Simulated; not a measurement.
# C₄H₈: geometry at several levels, part 2 of 3

Aim: geometry at several levels, for C₄H₈, with the cost of each level.

Gaussian bases.

**4. Relaxation, HF/6-31G***

input.yaml reads:

```yaml
crystal:
  periodic: [false, false, false]
  atoms:
    - { symbol: C, position_ang: [1.18325867, -0.02023662, 1.4475339] }
    - { symbol: C, position_ang: [2.03038363, -1.03196378, 1.20355373] }
    - { symbol: C, position_ang: [-1.81821922, 0.26360395, -0.74655476] }
    - { symbol: C, position_ang: [-1.3963951, 0.78909916, -1.90657877] }
    - { symbol: H, position_ang: [0.61436213, 0.46579464, 0.63701171] }
    - { symbol: H, position_ang: [1.01725666, 0.36178951, 2.46967108] }
    - { symbol: H, position_ang: [2.5974257, -1.52172742, 2.0131689] }
    - { symbol: H, position_ang: [2.19783807, -1.41523195, 0.18230847] }
    - { symbol: H, position_ang: [-2.34567806, 0.87097448, 0.00812688] }
    - { symbol: H, position_ang: [-1.65140142, -0.79664918, -0.49512043] }
    - { symbol: H, position_ang: [-0.86845799, 0.18195412, -2.66060413] }
    - { symbol: H, position_ang: [-1.56071307, 1.85062309, -2.1556166] }
basis:
  gaussian: { orbitals: "6-31G*" }
hamiltonian:
  xc: hf
relax:
  f_tol: 0.002
  max_steps: 150
```

Launch:

```bash
dft run input.yaml --threads 4 --pin off --max-ram 10240MiB --backend cpu --events-out ev --progress --plain --runs-dir out
```

The program printed, shortened:

```text
Warning: RAYON_NUM_THREADS=4 ignored (pool sized by the plan → 4); use --threads N
[...]
Functional definition: HF
[...]
929 factors; integrals over basis functions are off by at most 4.2e-4 eV
[...]
mean field -4246.55081156 eV, -156.0578639093 hartree, gradient 1.7e-5 eV, S^2 0.000000; 0 other end points of the search recorded, 0 dependent functions left out
[...]
reference -4246.55081156 eV, -156.0578639093 hartree; 16, 16 occupied and 60, 60 virtual orbitals, 929 factors
[...]
Atom 7 at     2.282287    -1.723680     0.520342 Å, force     0.000174     0.000012     0.000305 eV/Å
Atom 8 at    -2.836240     0.863738    -0.300589 Å, force     0.000654     0.000003    -0.000528 eV/Å
Atom 9 at    -2.463731    -0.769068    -1.035118 Å, force     0.000125     0.000481     0.000251 eV/Å
Atom 10 at    -0.855233     0.282918    -2.557863 Å, force    -0.000669    -0.000163     0.000345 eV/Å
Atom 11 at    -1.227464     1.915638    -1.823152 Å, force    -0.000412    -0.000730    -0.000093 eV/Å
Dipole moment:    -0.035004     0.011709    -0.026277 e Å
```

Run time: 46 s. Hardware: 4 threads of Intel Xeon at 2.50GHz (Skylake/Cascade Lake), shared host; peak memory 0.14 GiB.

Relaxation path:

| step | E - E(step 1) (eV) | largest force component (eV/Å) |
| --- | --- | --- |
| 1 | 0.0000 | 0.9565 |
| 2 | -0.1614 | 0.2069 |
| 3 | -0.1489 | 0.6111 |
| 4 | -0.1696 | 0.0249 |
| 5 | -0.1706 | 0.0544 |
| 6 | -0.1715 | 0.0654 |
| 7 | -0.1713 | 0.1498 |
| 8 | -0.1725 | 0.0361 |
| 9 | -0.1726 | 0.0995 |
| 10 | -0.1734 | 0.0540 |
| 11 | -0.1741 | 0.0078 |
| 12 | -0.1746 | 0.0611 |
| 13 | -0.1750 | 0.0437 |
| 14 | -0.1757 | 0.0243 |
| 15 | -0.1759 | 0.0655 |
| 16 | -0.1763 | 0.0341 |
| 17 | -0.1766 | 0.0143 |
| 18 | -0.1768 | 0.0281 |
| 19 | -0.1769 | 0.0530 |
| 20 | -0.1770 | 0.0271 |
| 21 | -0.1771 | 0.0007 |
| 22 | -0.1772 | 0.0144 |
| 23 | -0.1771 | 0.0835 |
| 24 | -0.1773 | 0.0190 |
| 25 | -0.1773 | 0.0313 |
| 26 | -0.1773 | 0.0213 |
| 27 | -0.1773 | 0.0042 |
| 28 | -0.1773 | 0.0026 |
| 29 | -0.1774 | 0.0131 |
| 30 | -0.1774 | 0.0067 |
| 31 | -0.1774 | 0.0042 |
| 32 | -0.1774 | 0.0032 |
| 33 | -0.1774 | 0.0056 |
| 34 | -0.1774 | 0.0029 |
| 35 | -0.1774 | 0.0035 |
| 36 | -0.1774 | 0.0048 |
| 37 | -0.1774 | 0.0019 |

Step 1 is the start. Steps 3, 7, 23, 33 were tried and not accepted.

Before: Bond lengths: C1–C2 1.342 Å, C3–C4 1.342 Å, C1–H5 1.103 Å, C1–H6 1.104 Å, C2–H7 1.103 Å, C2–H8 1.104 Å, C3–H9 1.103 Å, C3–H10 1.102 Å, C4–H11 1.103 Å, C4–H12 1.103 Å. Angles: C1–C2–H7 121.7°, C1–C2–H8 121.7°, H7–C2–H8 116.6°, C2–C1–H5 121.6°, C2–C1–H6 121.6°, H5–C1–H6 116.8°, C3–C4–H11 121.7°, C3–C4–H12 121.7°, H11–C4–H12 116.5°, C4–C3–H9 121.8°, C4–C3–H10 121.8°, H9–C3–H10 116.5°.

After: Bond lengths: C1–C2 1.317 Å, C3–C4 1.318 Å, C1–H5 1.076 Å, C1–H6 1.076 Å, C2–H7 1.076 Å, C2–H8 1.076 Å, C3–H9 1.076 Å, C3–H10 1.076 Å, C4–H11 1.076 Å, C4–H12 1.076 Å. Angles: C1–C2–H7 121.9°, C1–C2–H8 121.8°, H7–C2–H8 116.3°, C2–C1–H5 121.9°, C2–C1–H6 121.6°, H5–C1–H6 116.5°, C3–C4–H11 121.8°, C3–C4–H12 121.8°, H11–C4–H12 116.4°, C4–C3–H9 121.8°, C4–C3–H10 121.8°, H9–C3–H10 116.4°.

**5. Relaxation, LDA/def2-SVP**

Changes to input.yaml since step 4:

```diff
@@ -16,5 +16,5 @@
 basis:
-  gaussian: { orbitals: "6-31G*" }
+  gaussian: { orbitals: def2-SVP }
 hamiltonian:
-  xc: hf
+  xc: lda
 relax:
```

Launch:

```bash
dft run input.yaml --threads 4 --pin off --max-ram 10240MiB --backend cpu --events-out ev --progress --plain --runs-dir out
```

The program printed:

```text
Warning: RAYON_NUM_THREADS=4 ignored (pool sized by the plan → 4); use --threads N
[... 2 set-up lines as earlier in the session ...]
Functional definition: SPW92
  exchange = slater_x
  correlation = pw_c
1096 factors; their error is unknown
mean field evaluation 1: about -4219.8893 eV, gradient 6.6e1 eV
mean field evaluation 2: about -4209.3368 eV, gradient 9.1e1 eV
mean field evaluation 4: about -4232.1092 eV, gradient 1.8e0 eV
mean field evaluation 8: about -4232.1164 eV, gradient 5.7e-2 eV
mean field evaluation 16: about -4232.0663 eV, gradient 4.7e-5 eV
mean field -4232.06632926 eV, -155.5255690027 hartree, gradient 4.7e-5 eV, S^2 0.000000; 0 other end points of the search recorded, 0 dependent functions left out
the calculation of the forces begins
reference -4232.06636281 eV, -155.5255702355 hartree; 16, 16 occupied and 80, 80 virtual orbitals, 1096 factors
relax step   1: F+E_penalty+E_count = -4232.06632926 eV  Δ(F+E_penalty+E_count) = +0.000e0 eV  max|allowed force component| = 4.577e-1 eV/Å  Δτ_max = 0.0000 Å  (26 SCF iters, accepted)
these checks for a lower state are left out or cut short: starts, cluster_reference, orbital_swaps, neighbouring_geometries, increment
1096 factors; their error is unknown
mean field -4232.08036490 eV, -155.5260848029 hartree, gradient 2.2e-5 eV, S^2 0.000000; 0 other end points of the search recorded, 0 dependent functions left out
the calculation of the forces begins
reference -4232.08039763 eV, -155.5260860059 hartree; 16, 16 occupied and 80, 80 virtual orbitals, 1096 factors
relax step   2: F+E_penalty+E_count = -4232.08036490 eV  Δ(F+E_penalty+E_count) = -1.404e-2 eV  max|allowed force component| = 1.651e-1 eV/Å  Δτ_max = 0.1876 Å  (29 SCF iters, accepted)
these checks for a lower state are left out or cut short: starts, cluster_reference, orbital_swaps, neighbouring_geometries, increment
1096 factors; their error is unknown
mean field -4232.08031962 eV, -155.5260831389 hartree, gradient 2.5e-5 eV, S^2 0.000000; 0 other end points of the search recorded, 0 dependent functions left out
the calculation of the forces begins
reference -4232.08035199 eV, -155.5260843287 hartree; 16, 16 occupied and 80, 80 virtual orbitals, 1096 factors
relax step   3: F+E_penalty+E_count = -4232.08031962 eV  Δ(F+E_penalty+E_count) = +4.528e-5 eV  max|allowed force component| = 1.047e-1 eV/Å  Δτ_max = 0.0618 Å  (29 SCF iters, rejected (line search))
[... from here on, the SCF cycles and remarks between the steps are left out ...]
relax step   4: F+E_penalty+E_count = -4232.08302910 eV  Δ(F+E_penalty+E_count) = -2.664e-3 eV  max|allowed force component| = 2.677e-2 eV/Å  Δτ_max = 0.0309 Å  (29 SCF iters, accepted)
relax step   5: F+E_penalty+E_count = -4232.08368918 eV  Δ(F+E_penalty+E_count) = -6.601e-4 eV  max|allowed force component| = 9.866e-3 eV/Å  Δτ_max = 0.0347 Å  (29 SCF iters, accepted)
relax step   6: F+E_penalty+E_count = -4232.08472114 eV  Δ(F+E_penalty+E_count) = -1.032e-3 eV  max|allowed force component| = 4.681e-2 eV/Å  Δτ_max = 0.0932 Å  (28 SCF iters, accepted)
relax step   7: F+E_penalty+E_count = -4232.08532550 eV  Δ(F+E_penalty+E_count) = -6.044e-4 eV  max|allowed force component| = 1.196e-1 eV/Å  Δτ_max = 0.1057 Å  (28 SCF iters, accepted)
relax step   8: F+E_penalty+E_count = -4232.08641996 eV  Δ(F+E_penalty+E_count) = -1.094e-3 eV  max|allowed force component| = 8.088e-2 eV/Å  Δτ_max = 0.0263 Å  (28 SCF iters, accepted)
relax step   9: F+E_penalty+E_count = -4232.08921462 eV  Δ(F+E_penalty+E_count) = -2.795e-3 eV  max|allowed force component| = 1.441e-1 eV/Å  Δτ_max = 0.1816 Å  (27 SCF iters, accepted)
relax step  10: F+E_penalty+E_count = -4232.09036278 eV  Δ(F+E_penalty+E_count) = -1.148e-3 eV  max|allowed force component| = 2.470e-1 eV/Å  Δτ_max = 0.1576 Å  (28 SCF iters, accepted)
relax step  11: F+E_penalty+E_count = -4232.09519219 eV  Δ(F+E_penalty+E_count) = -4.829e-3 eV  max|allowed force component| = 1.048e-1 eV/Å  Δτ_max = 0.0505 Å  (28 SCF iters, accepted)
relax step  12: F+E_penalty+E_count = -4232.09825693 eV  Δ(F+E_penalty+E_count) = -3.065e-3 eV  max|allowed force component| = 1.490e-1 eV/Å  Δτ_max = 0.1607 Å  (28 SCF iters, accepted)
relax step  13: F+E_penalty+E_count = -4232.10163191 eV  Δ(F+E_penalty+E_count) = -3.375e-3 eV  max|allowed force component| = 4.477e-2 eV/Å  Δτ_max = 0.0664 Å  (28 SCF iters, accepted)
relax step  14: F+E_penalty+E_count = -4232.10273277 eV  Δ(F+E_penalty+E_count) = -1.101e-3 eV  max|allowed force component| = 3.671e-2 eV/Å  Δτ_max = 0.0536 Å  (29 SCF iters, accepted)
relax step  15: F+E_penalty+E_count = -4232.10387020 eV  Δ(F+E_penalty+E_count) = -1.137e-3 eV  max|allowed force component| = 9.288e-2 eV/Å  Δτ_max = 0.1123 Å  (28 SCF iters, accepted)
relax step  16: F+E_penalty+E_count = -4232.10526518 eV  Δ(F+E_penalty+E_count) = -1.395e-3 eV  max|allowed force component| = 1.083e-1 eV/Å  Δτ_max = 0.0691 Å  (27 SCF iters, accepted)
relax step  17: F+E_penalty+E_count = -4232.10777934 eV  Δ(F+E_penalty+E_count) = -2.514e-3 eV  max|allowed force component| = 2.457e-1 eV/Å  Δτ_max = 0.1192 Å  (28 SCF iters, accepted)
relax step  18: F+E_penalty+E_count = -4232.11009402 eV  Δ(F+E_penalty+E_count) = -2.315e-3 eV  max|allowed force component| = 2.678e-1 eV/Å  Δτ_max = 0.0956 Å  (28 SCF iters, accepted)
relax step  19: F+E_penalty+E_count = -4232.11228745 eV  Δ(F+E_penalty+E_count) = -2.193e-3 eV  max|allowed force component| = 2.724e-1 eV/Å  Δτ_max = 0.1404 Å  (29 SCF iters, accepted)
relax step  20: F+E_penalty+E_count = -4232.11273357 eV  Δ(F+E_penalty+E_count) = -4.461e-4 eV  max|allowed force component| = 2.050e-1 eV/Å  Δτ_max = 0.0839 Å  (28 SCF iters, accepted)
relax step  21: F+E_penalty+E_count = -4232.11771368 eV  Δ(F+E_penalty+E_count) = -4.980e-3 eV  max|allowed force component| = 5.312e-2 eV/Å  Δτ_max = 0.0737 Å  (28 SCF iters, accepted)
relax step  22: F+E_penalty+E_count = -4232.11898508 eV  Δ(F+E_penalty+E_count) = -1.271e-3 eV  max|allowed force component| = 1.853e-2 eV/Å  Δτ_max = 0.0749 Å  (28 SCF iters, accepted)
relax step  23: F+E_penalty+E_count = -4232.11193944 eV  Δ(F+E_penalty+E_count) = +7.046e-3 eV  max|allowed force component| = 4.564e-1 eV/Å  Δτ_max = 0.1961 Å  (29 SCF iters, rejected (line search))
relax step  24: F+E_penalty+E_count = -4232.11693902 eV  Δ(F+E_penalty+E_count) = +2.046e-3 eV  max|allowed force component| = 6.736e-2 eV/Å  Δτ_max = 0.0954 Å  (28 SCF iters, rejected (line search))
relax step  25: F+E_penalty+E_count = -4232.12016989 eV  Δ(F+E_penalty+E_count) = -1.185e-3 eV  max|allowed force component| = 8.838e-3 eV/Å  Δτ_max = 0.0473 Å  (28 SCF iters, accepted)
relax step  26: F+E_penalty+E_count = -4232.12193760 eV  Δ(F+E_penalty+E_count) = -1.768e-3 eV  max|allowed force component| = 9.833e-2 eV/Å  Δτ_max = 0.0976 Å  (29 SCF iters, accepted)
relax step  27: F+E_penalty+E_count = -4232.12180429 eV  Δ(F+E_penalty+E_count) = +1.333e-4 eV  max|allowed force component| = 3.260e-1 eV/Å  Δτ_max = 0.1463 Å  (29 SCF iters, rejected (line search))
relax step  28: F+E_penalty+E_count = -4232.12306221 eV  Δ(F+E_penalty+E_count) = -1.125e-3 eV  max|allowed force component| = 1.340e-1 eV/Å  Δτ_max = 0.0732 Å  (30 SCF iters, accepted)
relax step  29: F+E_penalty+E_count = -4232.12682774 eV  Δ(F+E_penalty+E_count) = -3.766e-3 eV  max|allowed force component| = 1.771e-2 eV/Å  Δτ_max = 0.0731 Å  (29 SCF iters, accepted)
relax step  30: F+E_penalty+E_count = -4232.13020324 eV  Δ(F+E_penalty+E_count) = -3.375e-3 eV  max|allowed force component| = 9.156e-2 eV/Å  Δτ_max = 0.1097 Å  (29 SCF iters, accepted)
relax step  31: F+E_penalty+E_count = -4232.13280626 eV  Δ(F+E_penalty+E_count) = -2.603e-3 eV  max|allowed force component| = 2.596e-1 eV/Å  Δτ_max = 0.1647 Å  (27 SCF iters, accepted)
relax step  32: F+E_penalty+E_count = -4232.13610465 eV  Δ(F+E_penalty+E_count) = -3.298e-3 eV  max|allowed force component| = 2.398e-1 eV/Å  Δτ_max = 0.1049 Å  (27 SCF iters, accepted)
relax step  33: F+E_penalty+E_count = -4232.13950517 eV  Δ(F+E_penalty+E_count) = -3.401e-3 eV  max|allowed force component| = 1.863e-1 eV/Å  Δτ_max = 0.1056 Å  (29 SCF iters, accepted)
relax step  34: F+E_penalty+E_count = -4232.14163363 eV  Δ(F+E_penalty+E_count) = -2.128e-3 eV  max|allowed force component| = 1.040e-1 eV/Å  Δτ_max = 0.0798 Å  (28 SCF iters, accepted)
relax step  35: F+E_penalty+E_count = -4232.14253930 eV  Δ(F+E_penalty+E_count) = -9.057e-4 eV  max|allowed force component| = 5.722e-2 eV/Å  Δτ_max = 0.0526 Å  (28 SCF iters, accepted)
relax step  36: F+E_penalty+E_count = -4232.14293905 eV  Δ(F+E_penalty+E_count) = -3.997e-4 eV  max|allowed force component| = 1.698e-2 eV/Å  Δτ_max = 0.0373 Å  (28 SCF iters, accepted)
relax step  37: F+E_penalty+E_count = -4232.14304276 eV  Δ(F+E_penalty+E_count) = -1.037e-4 eV  max|allowed force component| = 6.336e-3 eV/Å  Δτ_max = 0.0229 Å  (28 SCF iters, accepted)
relax step  38: F+E_penalty+E_count = -4232.14306489 eV  Δ(F+E_penalty+E_count) = -2.213e-5 eV  max|allowed force component| = 5.463e-3 eV/Å  Δτ_max = 0.0115 Å  (29 SCF iters, accepted)
relax step  39: F+E_penalty+E_count = -4232.14306892 eV  Δ(F+E_penalty+E_count) = -4.033e-6 eV  max|allowed force component| = 2.109e-3 eV/Å  Δτ_max = 0.0038 Å  (21 SCF iters, accepted)
these checks for a lower state are left out or cut short: starts, cluster_reference, orbital_swaps, neighbouring_geometries, increment
1096 factors; their error is unknown
mean field evaluation 288: about -4232.1431 eV, gradient 1.4e-5 eV
mean field -4232.14306972 eV, -155.5283891627 hartree, gradient 1.4e-5 eV, S^2 0.000000; 0 other end points of the search recorded, 0 dependent functions left out
the calculation of the forces begins
reference -4232.14309994 eV, -155.5283902732 hartree; 16, 16 occupied and 80, 80 virtual orbitals, 1096 factors
relax step  40: F+E_penalty+E_count = -4232.14306972 eV  Δ(F+E_penalty+E_count) = -8.008e-7 eV  max|allowed force component| = 9.152e-4 eV/Å  Δτ_max = 0.0008 Å  (20 SCF iters, accepted)
1096 factors; their error is unknown
mean field -4232.14306972 eV, -155.5283891627 hartree, gradient 1.4e-5 eV, S^2 0.000000; 1 other end points of the search recorded, 0 dependent functions left out
the calculation of the forces begins
reference -4232.14309994 eV, -155.5283902732 hartree; 16, 16 occupied and 80, 80 virtual orbitals, 1096 factors
Total energy: -4232.14309994 eV, -155.5283902732 hartree
Atom 0 at     1.213342     0.180203     1.383129 Å, force     0.000503     0.000165     0.000388 eV/Å
Atom 1 at     1.421979    -0.948820     0.704650 Å, force    -0.000420    -0.000029    -0.000107 eV/Å
Atom 2 at    -1.735365     0.061607    -0.636604 Å, force    -0.000915     0.000807     0.000150 eV/Å
Atom 3 at    -0.900195     0.706281    -1.452356 Å, force     0.000733    -0.000465     0.000137 eV/Å
Atom 4 at     0.402319     0.878309     1.101462 Å, force    -0.000157    -0.000350    -0.000397 eV/Å
Atom 5 at     1.838072     0.463334     2.249302 Å, force    -0.000244     0.000233     0.000072 eV/Å
Atom 6 at     2.228966    -1.652146     0.978119 Å, force     0.000180    -0.000428    -0.000390 eV/Å
Atom 7 at     0.790655    -1.223514    -0.161634 Å, force     0.000174     0.000386     0.000491 eV/Å
Atom 8 at    -2.816847    -0.012912    -0.850083 Å, force     0.000441    -0.000339     0.000144 eV/Å
Atom 9 at    -1.373079    -0.424541     0.289072 Å, force     0.000057    -0.000025    -0.000501 eV/Å
Atom 10 at     0.181477     0.775219    -1.229353 Å, force    -0.000229     0.000060    -0.000093 eV/Å
Atom 11 at    -1.251663     1.195012    -2.378806 Å, force    -0.000122    -0.000016     0.000105 eV/Å
Dipole moment:    -0.000012    -0.000112     0.000045 e Å
```

Run time: 53 s. Hardware: 4 threads of Intel Xeon at 2.50GHz (Skylake/Cascade Lake), shared host; peak memory 0.14 GiB.

Relaxation path:

| step | energy from step 1 (eV) | largest force component (eV/Å) |
| --- | --- | --- |
| 1 | 0.0000 | 0.4577 |
| 2 | -0.0140 | 0.1651 |
| 3 | -0.0140 | 0.1047 |
| 4 | -0.0167 | 0.0268 |
| 5 | -0.0174 | 0.0099 |
| 6 | -0.0184 | 0.0468 |
| 7 | -0.0190 | 0.1196 |
| 8 | -0.0201 | 0.0809 |
| 9 | -0.0229 | 0.1441 |
| 10 | -0.0240 | 0.2470 |
| 11 | -0.0289 | 0.1048 |
| 12 | -0.0319 | 0.1490 |
| 13 | -0.0353 | 0.0448 |
| 14 | -0.0364 | 0.0367 |
| 15 | -0.0375 | 0.0929 |
| 16 | -0.0389 | 0.1083 |
| 17 | -0.0414 | 0.2457 |
| 18 | -0.0438 | 0.2678 |
| 19 | -0.0460 | 0.2724 |
| 20 | -0.0464 | 0.2050 |
| 21 | -0.0514 | 0.0531 |
| 22 | -0.0527 | 0.0185 |
| 23 | -0.0456 | 0.4564 |
| 24 | -0.0506 | 0.0674 |
| 25 | -0.0538 | 0.0088 |
| 26 | -0.0556 | 0.0983 |
| 27 | -0.0555 | 0.3260 |
| 28 | -0.0567 | 0.1340 |
| 29 | -0.0605 | 0.0177 |
| 30 | -0.0639 | 0.0916 |
| 31 | -0.0665 | 0.2596 |
| 32 | -0.0698 | 0.2398 |
| 33 | -0.0732 | 0.1863 |
| 34 | -0.0753 | 0.1040 |
| 35 | -0.0762 | 0.0572 |
| 36 | -0.0766 | 0.0170 |
| 37 | -0.0767 | 0.0063 |
| 38 | -0.0767 | 0.0055 |
| 39 | -0.0767 | 0.0021 |
| 40 | -0.0767 | 0.0009 |

Step 1 is the start. Steps 3, 23, 24, 27 were tried and not accepted.

Before: Bond lengths: C1–C2 1.342 Å, C3–C4 1.342 Å, C1–H5 1.103 Å, C1–H6 1.104 Å, C2–H7 1.103 Å, C2–H8 1.104 Å, C3–H9 1.103 Å, C3–H10 1.102 Å, C4–H11 1.103 Å, C4–H12 1.103 Å. Angles: C1–C2–H7 121.7°, C1–C2–H8 121.7°, H7–C2–H8 116.6°, C2–C1–H5 121.6°, C2–C1–H6 121.6°, H5–C1–H6 116.8°, C3–C4–H11 121.7°, C3–C4–H12 121.7°, H11–C4–H12 116.5°, C4–C3–H9 121.8°, C4–C3–H10 121.8°, H9–C3–H10 116.5°.

After: Bond lengths: C1–C2 1.334 Å, C3–C4 1.334 Å, C1–H5 1.107 Å, C1–H6 1.105 Å, C2–H7 1.105 Å, C2–H8 1.107 Å, C3–H9 1.105 Å, C3–H10 1.107 Å, C4–H11 1.107 Å, C4–H12 1.105 Å. Angles: C1–C2–H7 121.8°, C1–C2–H8 121.3°, H7–C2–H8 116.9°, C2–C1–H5 121.3°, C2–C1–H6 121.8°, H5–C1–H6 116.9°, C3–C4–H11 121.3°, C3–C4–H12 121.8°, H11–C4–H12 116.9°, C4–C3–H9 121.8°, C4–C3–H10 121.3°, H9–C3–H10 116.9°.

(Part 2 of 3 ends here.)
